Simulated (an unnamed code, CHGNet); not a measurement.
For fluorite BaF₂, the machine-learned potential CHGNet-r²SCAN (trained on r²SCAN data) gives:

```
Item                               Value
------------------------------  --------
lattice constant a               6.209 Å
elastic constant C11            67.9 GPa
elastic constant C44            19.5 GPa
Voigt–Reuss–Hill shear modulus  18.0 GPa
```

Question: What does r²SCAN (PAW; the unnamed code) give for the same quantities?

Answer: 
- lattice constant a: 6.194 Å (shrinks by 0.2 %)
- elastic constant C11: 94.0 GPa (increases by 38 %)
- elastic constant C44: 26.2 GPa (grows by 34 %)
- Voigt–Reuss–Hill shear modulus: 25.6 GPa (rises by 42 %)

Changes are worked out from the printed values.

Unless a cell is named, each level is at its own relaxed cell (CHGNet-r²SCAN 19.95, r²SCAN 19.81 Å³/atom).

The unnamed code's density-functional and Hartree–Fock values are scalar-relativistic unless marked +SOC, with PAW data made under PBE.
